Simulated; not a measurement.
We consider zinc-blende AlAs, described by r²SCAN0 (plane waves, PAW).

Settings: plane-wave cutoff 520 eV, 8×8×8 k mesh, Fermi–Dirac smearing 0.01 eV, scalar-relativistic PAW data made under PBE.

The cell is scaled about its equilibrium volume:

```
V (Å³/atom)  P (GPa)  direct gap at Γ (eV)  smallest gap on the k mesh (eV)
-----------  -------  --------------------  -------------------------------
21.433          4.81                 4.454                            2.850
21.998          2.33                 4.209                            2.891
22.562          0.16                 3.971                            2.927
22.955         -1.21                 3.810                            2.951
23.690         -3.44                 3.519                            2.990
```

The fundamental gap (2.93 eV at the equilibrium volume, on the SCF mesh) lies elsewhere than Γ–Γ.

Spin–orbit coupling is not included.
